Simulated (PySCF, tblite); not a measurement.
# C₇H₁₂O: Lewis adducts, part 2 of 3

tblite 0.8.0 and PySCF 2.14.0. Atoms count from 0. The steps go on from the part before.

## 8. Relaxing the molecule at PBE0-D3(BJ)/ma-def2-SVP

This step treats C₇H₁₃O−, `C=C[C@H](C)C[C@@H](C)[O-]`.

What the job is given:

```
{"job": {"xc": "PBE0", "basis": "ma-def2-SVP", "d3": "d3bj", "grid": 1, "kind": "geom"}, "charge": -1, "multiplicity": 1}
C     -1.792779     0.757235     1.852999
C     -1.129391    -0.083431     1.075185
C     -0.892822     0.108909    -0.390430
C     -1.958952    -0.668558    -1.174120
C      0.517212    -0.328456    -0.765182
C      1.556022     0.699399    -0.149172
C      2.976360     0.036853    -0.317502
O      1.453204     1.904110    -0.627876
H     -2.161744     1.697527     1.477405
H     -1.959374     0.566061     2.903010
H     -0.760361    -1.016973     1.486954
H     -0.962307     1.174858    -0.629941
H     -1.881057    -1.735594    -0.961821
H     -2.960663    -0.336997    -0.898377
H     -1.825543    -0.520452    -2.244309
H      0.712234    -1.347225    -0.408692
H      0.630582    -0.309698    -1.852779
H      3.200081    -0.074320    -1.378055
H      3.023999    -0.942547     0.164651
H      3.728876     0.687228     0.125117
H      1.345857     0.630978     0.989791
```

Standard output:

```text
step   0  E = -349.12138452  max force = 0.025612
step   1  E = -349.12536765  max force = 0.005338
step   2  E = -349.12572164  max force = 0.001273
step   3  E = -349.12605733  max force = 0.003664
step   4  E = -349.12629679  max force = 0.003973
step   5  E = -349.12646591  max force = 0.002146
step   6  E = -349.12657717  max force = 0.001152
step   7  E = -349.12661250  max force = 0.000740
step   8  E = -349.12663987  max force = 0.000741
step   9  E = -349.12666637  max force = 0.000464
step  10  E = -349.12668074  max force = 0.001160
step  11  E = -349.12674383  max force = 0.000992
step  12  E = -349.12671469  max force = 0.000421
step  13  E = -349.12669688  max force = 0.001090
step  14  E = -349.12671977  max force = 0.000790
step  15  E = -349.12673740  max force = 0.000162
step  16  E = -349.12674921  max force = 0.000219
optimisation converged
```

It took 5.8 min on 1 thread of Arm Neoverse V1, shared host; peak memory 0.93 GiB.

Step by step:

```
step  energy from step 0 (eV)  largest force component (eV/Å)
   0                   0.0000                          1.3170
   1                  -0.1084                          0.2745
   2                  -0.1180                          0.0655
   3                  -0.1272                          0.1884
   4                  -0.1337                          0.2043
   5                  -0.1383                          0.1104
   6                  -0.1413                          0.0592
   7                  -0.1423                          0.0381
   8                  -0.1430                          0.0381
   9                  -0.1437                          0.0239
  10                  -0.1441                          0.0596
  11                  -0.1458                          0.0510
  12                  -0.1450                          0.0216
  13                  -0.1446                          0.0561
  14                  -0.1452                          0.0406
  15                  -0.1457                          0.0083
  16                  -0.1460                          0.0113
```

Distances of close pairs at the start and the end, largest changes first:

```
  bond  before (Å)  after (Å)  change (Å)
 C5–O7       1.300      1.332      +0.031
 C5–C6       1.576      1.547      -0.029
 C4–C5       1.586      1.562      -0.024
 C0–H8       1.078      1.098      +0.020
C5–H20       1.160      1.141      -0.019
C1–H10       1.085      1.102      +0.017
C6–H18       1.093      1.109      +0.016
C6–H17       1.090      1.106      +0.016
```

The next job starts from the end point, and lists it.

```
                         at the end point                value
  point group (found at 0.08 Å tolerance)                   C1
rotational constants (GHz, main isotopes)  2.774, 1.386, 1.098
```

## 9. Single point (C7H13O−): wB97X-D3(BJ)/ma-def2-SVP

Geometry: PBE0-D3(BJ)/ma-def2-SVP.

What the job is given:

```
{"job": {"kind": "sp", "xc": "wB97X", "basis": "ma-def2-SVP", "d3": "d3bj", "grid": 2}, "charge": -1, "multiplicity": 1}
C     -1.270677     0.945929     1.869090
C     -1.440383    -0.073000     1.019849
C     -1.002870    -0.056077    -0.417525
C     -1.927583    -0.903833    -1.283633
C      0.470518    -0.445896    -0.569185
C      1.413123     0.655069     0.013577
C      2.862524     0.305915    -0.401093
O      1.042987     1.887822    -0.327611
H     -0.767330     1.856941     1.519873
H     -1.567072     0.868395     2.920750
H     -1.888594    -1.009854     1.388998
H     -1.014338     0.996196    -0.756314
H     -1.893989    -1.968545    -0.986877
H     -2.978137    -0.571567    -1.208139
H     -1.630986    -0.848301    -2.343807
H      0.671093    -1.435633    -0.107743
H      0.680395    -0.537637    -1.653785
H      2.967347     0.407663    -1.497055
H      3.163507    -0.719624    -0.105333
H      3.555555     1.024423     0.067053
H      1.398393     0.466554     1.138546
```

Standard output:

```text
coarse grid: 16752 points
cycle   1  E = -349.4444715853  dE =  9.960e-01  |g| = 9.299e-01  |ddm| = 5.622e+00
cycle   2  E = -347.1023163933  dE =  2.342e+00  |g| = 2.694e+00  |ddm| = 1.835e+03
cycle   3  E = -349.6204681081  dE = -2.518e+00  |g| = 3.084e-01  |ddm| = 1.834e+03
cycle   4  E = -349.6457586808  dE = -2.529e-02  |g| = 1.367e-01  |ddm| = 1.502e+00
cycle   5  E = -349.6501542273  dE = -4.396e-03  |g| = 1.928e-02  |ddm| = 1.008e+00
cycle   6  E = -349.6502989252  dE = -1.447e-04  |g| = 8.376e-03  |ddm| = 5.516e-01
cycle   7  E = -349.6503203740  dE = -2.145e-05  |g| = 3.886e-03  |ddm| = 2.011e-01
cycle   8  E = -349.6503249992  dE = -4.625e-06  |g| = 1.255e-03  |ddm| = 9.556e-02
final grid: 159504 points
cycle   9  E = -349.7027091921  dE = -2.572e-05  |g| = 6.646e-03  |ddm| = 8.714e-02
cycle  10  E = -349.7027047509  dE =  4.441e-06  |g| = 8.525e-03  |ddm| = 5.515e-02
cycle  11  E = -349.7027181575  dE = -1.341e-05  |g| = 3.803e-04  |ddm| = 3.841e-02
cycle  12  E = -349.7027182082  dE = -5.070e-08  |g| = 1.791e-04  |ddm| = 5.729e-03
cycle  13  E = -349.7027182224  dE = -1.421e-08  |g| = 3.436e-05  |ddm| = 4.170e-03
cycle  14  E = -349.7027182237  dE = -1.277e-09  |g| = 2.176e-05  |ddm| = 1.846e-03
converged SCF energy = -349.7027182237
```

It took 18 s on 1 thread of Arm Neoverse V1, shared host; peak memory 1 GiB.

## 10. Single point (H−): wB97X-D3(BJ)/aug-cc-pVQZ

Geometry: atom.

What the job is given:

```
{"job": {"kind": "sp", "xc": "wB97X", "basis": "aug-cc-pVQZ", "d3": "d3bj", "grid": 2}, "charge": -1, "multiplicity": 1}
H      0.000000     0.000000     0.000000
```

Standard output:

```text
coarse grid: 624 points
cycle   1  E = -0.4794171054  dE = -1.015e-01  |g| = 2.527e-01  |ddm| = 6.582e-01
cycle   2  E = -0.5381722538  dE = -5.876e-02  |g| = 6.336e-02  |ddm| = 1.032e+00
cycle   3  E = -0.5395372407  dE = -1.365e-03  |g| = 2.038e-02  |ddm| = 1.567e-01
cycle   4  E = -0.5398348211  dE = -2.976e-04  |g| = 2.496e-03  |ddm| = 1.030e-01
cycle   5  E = -0.5398453937  dE = -1.057e-05  |g| = 5.428e-04  |ddm| = 2.809e-02
cycle   6  E = -0.5398459074  dE = -5.137e-07  |g| = 1.745e-05  |ddm| = 7.888e-03
final grid: 5376 points
cycle   7  E = -0.5398580152  dE = -5.689e-08  |g| = 8.060e-05  |ddm| = 2.055e-03
cycle   8  E = -0.5398580206  dE = -5.463e-09  |g| = 2.445e-05  |ddm| = 4.099e-04
converged SCF energy = -0.5398580206
```

Run time: 0.08 s. Hardware: 1 thread of Arm Neoverse V1, shared host.

## 11. Single point (C7H13O−): wB97X-D3(BJ)/ma-def2-SVP in dichloromethane

Geometry: PBE0-D3(BJ)/ma-def2-SVP.

What the job is given:

```
{"job": {"kind": "sp", "xc": "wB97X", "basis": "ma-def2-SVP", "d3": "d3bj", "grid": 2, "solvent": "dichloromethane"}, "charge": -1, "multiplicity": 1}
C     -1.270677     0.945929     1.869090
C     -1.440383    -0.073000     1.019849
C     -1.002870    -0.056077    -0.417525
C     -1.927583    -0.903833    -1.283633
C      0.470518    -0.445896    -0.569185
C      1.413123     0.655069     0.013577
C      2.862524     0.305915    -0.401093
O      1.042987     1.887822    -0.327611
H     -0.767330     1.856941     1.519873
H     -1.567072     0.868395     2.920750
H     -1.888594    -1.009854     1.388998
H     -1.014338     0.996196    -0.756314
H     -1.893989    -1.968545    -0.986877
H     -2.978137    -0.571567    -1.208139
H     -1.630986    -0.848301    -2.343807
H      0.671093    -1.435633    -0.107743
H      0.680395    -0.537637    -1.653785
H      2.967347     0.407663    -1.497055
H      3.163507    -0.719624    -0.105333
H      3.555555     1.024423     0.067053
H      1.398393     0.466554     1.138546
```

Standard output:

```text
final grid: 159504 points
cycle   1  E = -349.7901141717  dE = -4.562e-03  |g| = 4.612e-02  |ddm| = 2.012e+00
cycle   2  E = -349.7904321243  dE = -3.180e-04  |g| = 4.750e-02  |ddm| = 3.102e-01
cycle   3  E = -349.7908739422  dE = -4.418e-04  |g| = 7.247e-03  |ddm| = 1.508e-01
cycle   4  E = -349.7909052397  dE = -3.130e-05  |g| = 3.686e-03  |ddm| = 9.191e-02
cycle   5  E = -349.7909110331  dE = -5.793e-06  |g| = 6.966e-04  |ddm| = 3.646e-02
cycle   6  E = -349.7909113486  dE = -3.154e-07  |g| = 2.289e-04  |ddm| = 1.069e-02
cycle   7  E = -349.7909113910  dE = -4.248e-08  |g| = 8.492e-05  |ddm| = 4.297e-03
cycle   8  E = -349.7909113975  dE = -6.438e-09  |g| = 2.351e-05  |ddm| = 1.313e-03
converged SCF energy = -349.7909113975
```

Wall time 18 s (1 thread of Arm Neoverse V1, shared host); peak memory 1.3 GiB.

## 12. Single point (C7H12O): wB97X-D3(BJ)/ma-def2-SVP in dichloromethane

Geometry: PBE0-D3(BJ)/ma-def2-SVP.

What the job is given:

```
{"job": {"kind": "sp", "xc": "wB97X", "basis": "ma-def2-SVP", "d3": "d3bj", "grid": 2, "solvent": "dichloromethane"}, "charge": 0, "multiplicity": 1}
C     -0.990242     0.704165     1.918896
C     -0.938688    -0.214494     0.951889
C     -0.939450     0.076169    -0.522241
C     -2.030153    -0.712410    -1.241747
C      0.445031    -0.224656    -1.120722
C      1.505814     0.704475    -0.556403
C      2.635890     0.077809     0.210955
O      1.414048     1.901376    -0.707962
H     -1.050199     1.771985     1.686079
H     -0.972284     0.423813     2.975258
H     -0.872638    -1.276761     1.227566
H     -1.120868     1.154516    -0.663659
H     -1.873236    -1.798450    -1.135796
H     -3.022527    -0.476124    -0.829694
H     -2.042765    -0.478692    -2.317396
H      0.711232    -1.281656    -0.956346
H      0.410973    -0.056214    -2.210320
H      3.142978    -0.683569    -0.402902
H      2.219698    -0.443222     1.089077
H      3.353412     0.840821     0.537000
```

Standard output:

```text
final grid: 154128 points
cycle   1  E = -349.1086343832  dE = -9.912e-04  |g| = 3.327e-02  |ddm| = 3.949e-01
cycle   2  E = -349.1086266464  dE =  7.737e-06  |g| = 3.815e-02  |ddm| = 1.003e-01
cycle   3  E = -349.1088971211  dE = -2.705e-04  |g| = 4.108e-03  |ddm| = 3.903e-02
cycle   4  E = -349.1089058084  dE = -8.687e-06  |g| = 1.294e-03  |ddm| = 2.254e-02
cycle   5  E = -349.1089066307  dE = -8.223e-07  |g| = 3.857e-04  |ddm| = 5.620e-03
cycle   6  E = -349.1089066915  dE = -6.082e-08  |g| = 1.336e-04  |ddm| = 1.419e-03
cycle   7  E = -349.1089066986  dE = -7.063e-09  |g| = 4.688e-05  |ddm| = 6.907e-04
converged SCF energy = -349.1089066986
```

It took 15 s on 1 thread of Arm Neoverse V1, shared host; peak memory 1.2 GiB.

## 13. Single point (H−): wB97X-D3(BJ)/aug-cc-pVQZ in dichloromethane

Geometry: atom.

What the job is given:

```
{"job": {"kind": "sp", "xc": "wB97X", "basis": "aug-cc-pVQZ", "d3": "d3bj", "grid": 2, "solvent": "dichloromethane"}, "charge": -1, "multiplicity": 1}
H      0.000000     0.000000     0.000000
```

Standard output:

```text
final grid: 5376 points
cycle   1  E = -0.6473875794  dE = -2.108e-02  |g| = 5.919e-02  |ddm| = 5.082e-01
cycle   2  E = -0.6505879401  dE = -3.200e-03  |g| = 2.151e-02  |ddm| = 2.311e-01
cycle   3  E = -0.6512477756  dE = -6.598e-04  |g| = 2.206e-03  |ddm| = 1.373e-01
cycle   4  E = -0.6512569050  dE = -9.129e-06  |g| = 7.750e-05  |ddm| = 1.744e-02
cycle   5  E = -0.6512569083  dE = -3.271e-09  |g| = 7.332e-06  |ddm| = 3.832e-04
converged SCF energy = -0.6512569083
```

Run time: 0.06 s. Hardware: 1 thread of Arm Neoverse V1, shared host.

## 14. Optimising the geometry with GFN2-xTB

This step treats C7H12FO−, `C=C[C@H](C)CC(C)=O.[F-]`.

What the job is given:

```
{"job": {"kind": "relax", "xc": "GFN2-xTB", "basis": "xTB"}, "charge": -1, "multiplicity": 1}
C     -0.974000     0.698000     1.913600
C     -0.949400    -0.205800     0.928900
C     -0.922000     0.068600    -0.519100
C     -2.032600    -0.697800    -1.262300
C      0.441800    -0.228500    -1.109400
C      1.494800     0.702800    -0.565200
C      2.636300     0.083600     0.199900
O      1.425500     1.910400    -0.702900
H     -1.041200     1.765100     1.684900
H     -0.981600     0.421100     2.980600
H     -0.879600    -1.280700     1.220700
H     -1.129300     1.147800    -0.663800
H     -1.884400    -1.796100    -1.119200
H     -3.015100    -0.478000    -0.838600
H     -2.050200    -0.461800    -2.316900
H      0.704900    -1.279700    -0.935300
H      0.412200    -0.050000    -2.207300
H      3.139500    -0.695000    -0.406400
H      2.217600    -0.437400     1.097500
H      3.362700     0.843700     0.545900
F      2.230800     0.914800    -1.685900
```

Standard output:

```text
step      E/eV     max force
  0    -813.14347   21.003
  1    -817.08182    6.243
  2    -818.16361    2.725
  3    -818.43779    3.073
  4    -818.57337    1.296
  5    -818.63355    0.830
  6    -818.68887    0.739
  7    -818.71138    0.351
  8    -818.71854    0.206
  9    -818.72219    0.170
 10    -818.72463    0.177
 11    -818.72690    0.125
 12    -818.72969    0.150
 13    -818.73252    0.180
 14    -818.73488    0.132
 15    -818.73647    0.085
 16    -818.73765    0.119
 17    -818.73887    0.155
 18    -818.74000    0.126
 19    -818.74086    0.068
 20    -818.74156    0.060
 21    -818.74229    0.102
 22    -818.74315    0.115
 23    -818.74405    0.078
 24    -818.74485    0.058
 25    -818.74549    0.057
 26    -818.74602    0.069
 27    -818.74655    0.060
 28    -818.74713    0.063
 29    -818.74776    0.055
 30    -818.74836    0.063
 31    -818.74892    0.066
 32    -818.74950    0.060
 33    -818.75025    0.077
 34    -818.75129    0.112
 35    -818.75262    0.108
 36    -818.75407    0.083
 37    -818.75564    0.096
 38    -818.75756    0.118
 39    -818.75980    0.155
 40    -818.76200    0.118
 41    -818.76393    0.102
 42    -818.76571    0.086
 43    -818.76735    0.106
 44    -818.76861    0.096
 45    -818.76914    0.102
 46    -818.76992    0.084
 47    -818.77046    0.057
 48    -818.77154    0.059
 49    -818.77190    0.065
 50    -818.77278    0.059
 51    -818.77344    0.059
 52    -818.77420    0.069
 53    -818.77491    0.075
 54    -818.77582    0.089
 55    -818.77683    0.089
 56    -818.77771    0.097
 57    -818.77836    0.079
 58    -818.77893    0.052
 59    -818.77954    0.046
 60    -818.77993    0.036
 61    -818.78031    0.042
 62    -818.78060    0.034
 63    -818.78090    0.034
 64    -818.78115    0.032
 65    -818.78135    0.029
 66    -818.78151    0.027
 67    -818.78167    0.022
 68    -818.78184    0.027
 69    -818.78197    0.028
 70    -818.78209    0.025
 71    -818.78223    0.027
 72    -818.78240    0.024
 73    -818.78254    0.030
 74    -818.78264    0.026
 75    -818.78274    0.024
 76    -818.78286    0.024
 77    -818.78301    0.035
 78    -818.78317    0.042
 79    -818.78333    0.040
 80    -818.78350    0.031
 81    -818.78366    0.027
 82    -818.78382    0.040
 83    -818.78396    0.040
 84    -818.78408    0.035
 85    -818.78424    0.034
 86    -818.78443    0.037
 87    -818.78464    0.040
 88    -818.78485    0.039
 89    -818.78508    0.036
 90    -818.78532    0.034
 91    -818.78556    0.040
 92    -818.78579    0.041
 93    -818.78605    0.038
 94    -818.78634    0.032
 95    -818.78661    0.036
 96    -818.78683    0.031
 97    -818.78701    0.038
 98    -818.78719    0.024
 99    -818.78735    0.026
100    -818.78746    0.029
101    -818.78757    0.025
102    -818.78767    0.024
103    -818.78782    0.022
104    -818.78794    0.024
105    -818.78803    0.018
106    -818.78809    0.014
107    -818.78813    0.013
108    -818.78817    0.012
109    -818.78819    0.013
110    -818.78821    0.014
111    -818.78822    0.010
112    -818.78824    0.007
```

Along the way: (not every step is listed)

```
step  energy from step 0 (eV)  largest force (eV/Å)
   0                   0.0000               21.0033
   1                  -3.9384                6.2434
   2                  -5.0201                2.7254
   3                  -5.2943                3.0727
   4                  -5.4299                1.2962
   5                  -5.4901                0.8303
   6                  -5.5454                0.7386
   7                  -5.5679                0.3512
   8                  -5.5751                0.2057
  17                  -5.5954                0.1553
  26                  -5.6026                0.0688
  35                  -5.6091                0.1079
  44                  -5.6251                0.0957
  53                  -5.6314                0.0754
  62                  -5.6371                0.0343
  71                  -5.6388                0.0267
  80                  -5.6400                0.0315
  89                  -5.6416                0.0357
  98                  -5.6437                0.0241
 107                  -5.6447                0.0132
 108                  -5.6447                0.0121
 109                  -5.6447                0.0134
 110                  -5.6447                0.0141
 111                  -5.6448                0.0100
 112                  -5.6448                0.0073
```

Close pairs (by a distance rule), those that changed most:

```
  bond  before (Å)  after (Å)  change (Å)
C5–F20       1.357      1.712      +0.354
 C4–C5       1.507      1.558      +0.050
 C5–C6       1.507      1.544      +0.036
C1–H10       1.116      1.085      -0.031
C6–H18       1.119      1.090      -0.029
C3–H12       1.117      1.090      -0.028
 C0–H9       1.102      1.080      -0.022
 C5–O7       1.217      1.240      +0.022
```

The next job starts from the end point, and lists it.

## 15. Harmonic vibrations with GFN2-xTB

What the job is given:

```
{"job": {"kind": "ir", "xc": "GFN2-xTB", "basis": "xTB"}, "charge": -1, "multiplicity": 1}
C     -0.980626     0.414067     1.979432
C     -0.779072    -0.358467     0.927480
C     -0.829262     0.099512    -0.493974
C     -2.033526    -0.559247    -1.179221
C      0.464843    -0.236003    -1.241281
C      1.602030     0.766667    -0.883402
C      2.415375     0.299777     0.342770
O      1.381863     1.976830    -1.036465
H     -1.166083     1.470125     1.869502
H     -0.937963     0.040113     2.991907
H     -0.578626    -1.416200     1.064463
H     -0.946282     1.187620    -0.522260
H     -1.902257    -1.640536    -1.217274
H     -2.954730    -0.342522    -0.636531
H     -2.135322    -0.189573    -2.197168
H      0.782885    -1.261508    -1.043938
H      0.286342    -0.130037    -2.312557
H      2.738482    -0.732122     0.229503
H      1.793344     0.395607     1.232435
H      3.288094     0.939650     0.447045
F      2.697050     0.221324    -2.080938
```

Standard output:

```text
mode    cm-1     km/mol
  1      34.1      3.26
  2      59.4      1.85
  3      81.0      2.83
  4     143.0      3.29
  5     166.8      2.77
  6     214.5      0.05
  7     241.0      9.08
  8     270.9     13.29
  9     296.7      2.23
 10     324.4     52.77
 11     336.4     38.65
 12     352.8     29.02
 13     415.3      4.62
 14     485.7     19.10
 15     526.8     15.12
 16     607.9     87.26
 17     676.4      5.37
 18     795.2      4.72
 19     857.6      4.60
 20     879.0     16.27
 21     885.1     11.50
 22     964.3      8.74
 23     975.9      9.28
 24     994.5     17.42
 25    1010.7     64.88
 26    1024.5      9.32
 27    1079.4     52.41
 28    1092.8     20.71
 29    1125.5     69.51
 30    1151.2     45.34
 31    1208.3      5.39
 32    1260.8      5.38
 33    1281.4      1.73
 34    1302.8      3.42
 35    1324.7      0.18
 36    1352.2      1.16
 37    1395.2      0.16
 38    1426.4      5.65
 39    1474.4      0.93
 40    1483.2      3.99
 41    1498.3      0.56
 42    1507.6      0.90
 43    1509.1      0.33
 44    1569.6    463.51
 45    1712.4     18.52
 46    2946.2      4.84
 47    2960.0     61.05
 48    2983.1     38.14
 49    2987.2     65.49
 50    2993.8     80.72
 51    3002.4     36.80
 52    3014.9      9.30
 53    3018.8    149.21
 54    3026.6     53.55
 55    3032.6     53.49
 56    3066.0     80.75
 57    3106.6     62.76
ZPE 451.671  H(298)-E 483.757  G(298)-E 357.698 kJ/mol  S 422.80 J/(mol K)
```

The strongest bands and the atoms that carry them (share of the mass-weighted mode):

```
cm⁻¹  km/mol                                 atoms
 608    87.3                      C5 46 %, O7 14 %
1011    64.9  H18 34 %, H17 19 %, C6 18 %, C5 14 %
1126    69.5   C4 24 %, C2 18 %, C5 16 %, H11 15 %
1570   463.5                      C5 61 %, O7 35 %
2987    65.5                    H13 51 %, H16 36 %
2994    80.7                              H18 91 %
3019   149.2                    H10 65 %, H17 21 %
3066    80.8                               H9 86 %
```

[end of part 2 of 3]
